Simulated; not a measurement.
# Ga3Ni: from a trial structure to a relaxed crystal

Computed with DFT PBE, scalar-relativistic, plane waves, PAW. Cutoff 420 eV, Γ-centred k mesh, Gaussian smearing, no spin polarisation in the final step.

The start puts Ga3Ni on the Li3N structure type (P6/mmm, No. 191), with Ni in place of N, Ga in place of Li, at a guessed volume.

```
Ga Ni
1.0
     4.15080    0.00000    0.00000
    -2.07540    3.59470    0.00000
     0.00000    0.00000    4.38074
Ga Ni
3 1
Direct
  0.00000 0.00000 0.50000
  0.33333 0.66667 0.00000
  0.66667 0.33333 0.00000
  0.00000 0.00000 0.00000
```

Cell and atoms relax at zero pressure; the relaxation can't lower the symmetry of the start. After a coarse first stage the cell is made exact in the group found at 0.06 Å.

Energies over the elements count from the elements' standard structures at the same level, with no empirical corrections.

(1) Which crystal results?

(2) What are its volume, energy, density and gap?

Answers

(1) It keeps P6/mmm (No. 191). The result has the Li3N structure. Conventional cell: a = 4.342 Å, c = 4.655 Å. Ga on Wyckoff site b (1 atom of the primitive cell) has 2 Ni at 2.33 Å; Ga on Wyckoff site c (2 atoms of the primitive cell) has 3 Ga at 2.51 Å and 3 Ni at 2.51 Å; Ni is coordinated by 2 Ga at 2.33 Å and 6 Ga at 2.51 Å.

Space group P6/mmm (No. 191). a = 4.342 Å, b = 4.342 Å, c = 4.655 Å, α = 90.00°, β = 90.00°, γ = 120.00°
```
atom site symmetry x y z
  Ga    1b     6/mmm  0.0000  0.0000  0.5000
  Ga    2c      -6m2  0.3333  0.6667  0.0000
  Ni    1a     6/mmm  0.0000  0.0000  0.0000
```

(2) The volume per atom is 19.00 Å³. The density is 5.85 g/cm³. The energy over the elements is -0.05 eV/atom and the gap on the 12×12×10 mesh is 0 eV (a metal).

The final run used a 12×12×10 mesh on its 4-atom cell and 0.10 eV smearing. The k mesh leaves about 4 meV/atom of noise in metals. A structure relaxed within its symmetry needn't be a true minimum.

Cost: 3 runs of about 1.9 core-minutes in all, on Arm Neoverse V2 (shared hosts).